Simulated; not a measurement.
`NC=C=C=O` + H₂ → `C=C=C=O` + NH₃ at 298.15 K and 1 bar (hydrogenolysis of a C–N bond).

Calculated with an electronic-structure code (gas phase, PBE0-D4/def2-TZVP geometries, no zero-point term in ΔE). CCSD(T)/CBS adds triple-zeta CCSD(T) − MP2 to the extrapolated MP2 energy (def2 sets, frozen cores). This one scheme is used for every species. Each species was taken in one conformer, which may not be the lowest.

| species | CCSD(T)/CBS energy (Eh) | H − E (kJ/mol) | S (J/(mol·K)) |
| --- | --- | --- | --- |
| `NC=C=C=O` | -245.76545 | 165.4 | 302.8 |
| H₂ | -1.17544 | 35.1 | 130.4 |
| `C=C=C=O` | -190.43553 | 112.7 | 274.9 |
| NH₃ | -56.50880 | 100.5 | 192.4 |

H − E and S are ideal-gas, rigid-rotor, harmonic terms from PBE0-D4/def2-TZVP, for one conformer and one mirror image of each species. For small species the MP2-based limit differs from directly extrapolated CCSD(T) by up to some mEh (0.8 for H₂); such offsets cancel only in part. 1 Eh = 2625.50 kJ/mol, R = 8.31446 J/(mol·K).

**Question.** By hand: ΔE, ΔH, ΔS and ΔG.

**Answer.** ΔE = (-190.43553) + (-56.50880) − (-245.76545) − (-1.17544) = -0.00344 Eh = -9.0 kJ/mol. Δ(H − E) = 112.7 + 100.5 − 165.4 − 35.1 = 12.7, so ΔH = 3.7 kJ/mol. ΔS = 274.9 + 192.4 − 302.8 − 130.4 = 34.1 J/(mol·K). ΔG = 3.7 − 298.15 × (34.1)/1000 = -6.5 kJ/mol.

**Question.** By hand: the equilibrium constant, and the temperature at which ΔG would vanish if ΔH and ΔS stayed fixed.

**Answer.** log₁₀ K = −ΔG/(RT ln 10) = 1.1. ΔG = 0 at ΔH/ΔS = 109 K, though so small a ΔH makes that figure unsure.

TΔS isn't small against ΔH here. A doubt of 5 kJ/mol in ΔE shifts log₁₀ K by 0.9 here. Other conformers and mirror images would add mixing entropy, several J/(mol·K) or more a flexible species. These are equilibria of isolated gas molecules and say nothing of rates. Largest T1 diagnostic: 0.019 (customary marks: 0.02 for closed shells, 0.045 for open ones).

Wall times of runs on species here (2 to 8 atoms): PBE0-D4/def2-TZVP relaxation (4 runs), 0.15 to 28 s each; PBE0-D4/def2-TZVP vibrational analysis (4 runs), 0.15 s to 1.8 min each. They ran on 2 threads of various AMD EPYC and Arm Neoverse processors (where recorded). Some hosts were shared, and the program was a development build.
